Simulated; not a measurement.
The input, for the program:

```yaml
crystal:
  periodic: [false, false, false]
  atoms:
    - {symbol: Ge, position_ang: [0.000000, 0.000000, 2.097500]}
    - {symbol: Si, position_ang: [0.000000, 0.000000, -0.218800]}
    - {symbol: N, position_ang: [0.000000, 0.000000, -1.878700]}
basis:
  gaussian: {orbitals: cc-pVDZ}
magnetization: {spin_polarized: false, initial_magnetization: 7}
correlation: {method: mp2, electrons: outside_noble_gas}
scf: {lower_state_search: full}
```

```sh
$ dft run in.yaml --threads 1 --pin off --events-out ev --progress --plain --max-ram 2393MiB
```

Task: How does this run end?

Result: Converged. The settings were drawn as a stress test.
```
650 factors; integrals over basis functions are off by at most 6.4e-4 eV
mean field evaluation 1: about -65806.2692 eV, gradient 1.1e1 eV
mean field evaluation 2: about -65806.2772 eV, gradient 1.1e1 eV
mean field evaluation 4: about -65807.7641 eV, gradient 2.4e0 eV
mean field evaluation 8: about -65807.9167 eV, gradient 2.6e-1 eV
mean field evaluation 16: about -65807.9220 eV, gradient 2.0e-2 eV
mean field evaluation 32: about -65807.9513 eV, gradient 4.9e-1 eV
mean field evaluation 64: about -65807.9210 eV, gradient 6.7e-1 eV
mean field evaluation 96: about -65807.8456 eV, gradient 6.0e-1 eV
mean field evaluation 128: about -65807.9217 eV, gradient 1.3e-1 eV
mean field evaluation 160: about -65807.9220 eV, gradient 6.7e-5 eV
mean field evaluation 192: about -65763.1091 eV, gradient 1.5e2 eV
mean field evaluation 224: about -65722.9135 eV, gradient 1.7e2 eV
mean field evaluation 256: about -65739.9062 eV, gradient 1.6e2 eV
mean field evaluation 288: about -65744.7935 eV, gradient 9.7e1 eV
mean field evaluation 320: about -65807.9220 eV, gradient 3.6e-2 eV
mean field evaluation 352: about -65807.9220 eV, gradient 2.4e-4 eV
mean field evaluation 384: about -65807.9220 eV, gradient 2.1e-2 eV
mean field evaluation 416: about -65807.9220 eV, gradient 8.6e-3 eV
mean field evaluation 448: about -65807.9220 eV, gradient 1.6e-3 eV
mean field -65808.01606740 eV, -2418.3999842016 hartree, gradient 2.6e-6 eV, S^2 15.750000; 19 other end points of the search recorded, 0 dependent functions left out
mean field evaluation 480: about -65808.3346 eV, gradient 1.6e-1 eV
mean field evaluation 512: about -65806.5502 eV, gradient 4.1e0 eV
mean field evaluation 544: about -65808.3283 eV, gradient 4.4e-1 eV
20 core orbitals not correlated: weight in the atoms' cores, before any rotation towards them, 1.000 or more for the frozen orbitals, at most 0.000 for the correlated occupied ones
reference -65808.01606740 eV, -2418.3999842016 hartree; 10, 3 occupied and 29, 36 virtual orbitals, 650 factors
second order -5.09585367 eV of doubles, -0.15874816 eV of singles
Total energy: -65813.27066923 eV, -2418.5930872573 hartree
```

The MP2/cc-pVDZ run behind this (3 atoms in its input) needed 18 s (wall time) on one thread of Arm Neoverse V1. The host was shared with other jobs. The program was a development build.
